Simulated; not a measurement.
# FH: interaction energy of a dimer with the counterpoise correction in Python

How strongly do two molecules of FH bind, and how much of that is basis error? Wanted for FH: the interaction energy of a dimer with the counterpoise correction.

Program: the Python package of the program. Level of theory: MP2/cc-pVDZ. These are calculated values, not measurements.

### Step 1. The system

Bond lengths: H1–F2 0.935 Å.

No structure file is read: the coordinates are typed or built in the script.

### Step 2. The script

fh_dimer.py

```python
"""Binding of a FH dimer at a trial geometry."""

import dft as az

FIRST = [
    ("H", (0.0, 0.0, -0.4675)),
    ("F", (0.0, 0.0, 0.4675)),
]
SECOND = [
    ("H", (-2.1913, -0.403, -0.1661)),
    ("F", (-2.8699, 0.2362, -0.2383)),
]

def energy(atoms, ghosts=()):
    molecule = az.Crystal.molecule()
    for symbol, xyz in atoms:
        molecule = molecule.atom(symbol, xyz)
    calc = (
        molecule.calculation()
        .basis(gaussian="cc-pVDZ")
        .correlation("mp2")
    )
    deck = calc.input()
    if ghosts:
        deck = deck.set(az.key.basis.gaussian.ghost_atoms, [{"symbol": s, "position_ang": list(xyz)} for s, xyz in ghosts])
    return az.Session.from_dict(deck).plan().execute().report["free_energy_ev"]


def main() -> None:
    # monomers in their own basis and in the basis of the dimer
    both = energy(FIRST + SECOND)
    alone = energy(FIRST) + energy(SECOND)
    ghosted = energy(FIRST, SECOND) + energy(SECOND, FIRST)
    print(f"dimer {both:.6f} eV")
    print(f"interaction, uncorrected   {(both - alone):8.3f} eV")
    print(f"interaction, counterpoise  {(both - ghosted):8.3f} eV")
    print(f"basis-set superposition    {(alone - ghosted):8.3f} eV")


if __name__ == "__main__":
    main()
```

### Step 3. The input behind the calls

The engine receives this input (first run):

```yaml
crystal:
  periodic: [false, false, false]
  atoms:
    - { symbol: H, position_ang: [0.0, 0.0, -0.4675] }
    - { symbol: F, position_ang: [0.0, 0.0, 0.4675] }
    - { symbol: H, position_ang: [-2.1913, -0.403, -0.1661] }
    - { symbol: F, position_ang: [-2.8699, 0.2362, -0.2383] }
basis:
  gaussian:
    orbitals: cc-pVDZ
correlation:
  method: mp2
```

### Step 4. The run

On the command line:

```console
python fh_dimer.py
```

Output:

```text
dimer -5454.396429 eV
interaction, uncorrected     -0.103 eV
interaction, counterpoise     0.009 eV
basis-set superposition       0.112 eV
```

It took 0.6 s on 1 thread of Arm Neoverse V2, shared host; peak memory 0.13 GiB.

### Step 5. What changed from run to run

The engine's inputs for some of the other runs:

Run 2, against run 1:

```diff
@@ -6,2 +5,0 @@
-    - { symbol: H, position_ang: [-2.1913, -0.403, -0.1661] }
-    - { symbol: F, position_ang: [-2.8699, 0.2362, -0.2383] }
```

Run 3, against run 1:

```diff
@@ -4,2 +3,0 @@
-    - { symbol: H, position_ang: [0.0, 0.0, -0.4675] }
-    - { symbol: F, position_ang: [0.0, 0.0, 0.4675] }
```

Run 4, against run 1:

```diff
@@ -6,2 +5,0 @@
-    - { symbol: H, position_ang: [-2.1913, -0.403, -0.1661] }
-    - { symbol: F, position_ang: [-2.8699, 0.2362, -0.2383] }
@@ -10,0 +9,3 @@
+    ghost_atoms:
+      - { symbol: H, position_ang: [-2.1913, -0.403, -0.1661] }
+      - { symbol: F, position_ang: [-2.8699, 0.2362, -0.2383] }
```

Lines on the test bed's own set-up are left out of the output.

### Step 6. The runs side by side

From the records of these 5 runs:

```csv
run,system,ghost atoms,energy (eV),iterations in all,CPU time (s)
1,F2H2,not set,-5454.3964,11,0.07
2,FH,not set,-2727.1466,12,0.03
3,FH,not set,-2727.1466,12,0.03
4,FH,a list of 2,-2727.2269,11,0.06
5,FH,a list of 2,-2727.1786,11,0.06
```

Totals carry meaning only in balanced differences at one level of theory.

### Step 7. What came out

```
                        quantity      value
 interaction energy, uncorrected  -0.103 eV
interaction energy, counterpoise   0.009 eV
                   runs compared          5
```

In words: The counterpoise correction turns the binding into repulsion: what looked like attraction was the basis set's error. Uncorrected it is -0.103 eV, with the counterpoise correction 0.009 eV; the difference, 0.11 eV, is the superposition error. The sign changes with the correction, so this basis doesn't settle it. The dimer is a generated trial pose of unrelaxed monomers, not a minimum, so the figure is no binding energy, and the basis set is small.
